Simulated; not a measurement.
**The cluster Zr₂O₂+: structure and electronic state**

Computed with an electronic-structure code, Gaussian basis. Level: UKS PBE0-D4/def2-TZVP.

Levels to be run: a search for the lowest solution at PBE0-D4/def2-SVP; a single point at PBE0-D4/def2-TZVP; harmonic vibrations at r2SCAN-D4/def2-TZVP.

## 1. The structure

The geometry is that of the doublet, from an earlier relaxation (r2SCAN-D4/def2-TZVP). At that level it is the lowest of the isomers that a small search found.

4 atoms, charge 1, spin multiplicity 2.

Atoms are counted from 1 here; the program's logs count them from 0.

Bond lengths: Zr1–O3 1.910 Å, Zr1–O4 1.910 Å, Zr2–O3 1.976 Å, Zr2–O4 1.977 Å. Angles: O3–Zr1–O4 88.0°, O3–Zr2–O4 84.3°, Zr1–O3–Zr2 87.0°, Zr1–O4–Zr2 86.9°.

Zr takes the def2 core potential. No spin-orbit coupling is included. The ion is computed in the gas phase, without counter-ions or solvent.

Bonds by kind at the end (by distance):

```tsv
bond	count	shortest (Å)	longest (Å)
O–Zr	4	1.910	1.977
```

## 2. Searching for the lowest solution, PBE0-D4/def2-SVP

start.molden holds the orbitals of an earlier run on this state, so that the run starts from the solution found there.

Input file in.yaml:

```yaml
crystal:
  periodic: [false, false, false]
  atoms:
    - {symbol: Zr, position_ang: [-1.091047, 0.767576, -0.043232]}
    - {symbol: Zr, position_ang: [0.820163, -1.099025, -0.173833]}
    - {symbol: O, position_ang: [-0.240264, -0.302088, 1.291360]}
    - {symbol: O, position_ang: [0.511148, 0.633537, -1.074294]}
basis:
  gaussian: {orbitals: def2-SVP, initial_orbitals: start.molden}
total_charge: 1
magnetization: {spin_polarized: true, initial_magnetization: 1}
hamiltonian: {xc: pbe0, dispersion: d4}
output: {orbitals: {seedname: orbitals}}
```

On the command line:

```bash
$ dft run in.yaml --threads 2 --pin off --events-out ev --progress --plain --max-ram 4352MiB
```

What time and memory should one allow on 2 threads of Arm Neoverse V1, shared host?

About 17 s, with a peak of 0.26 GiB.
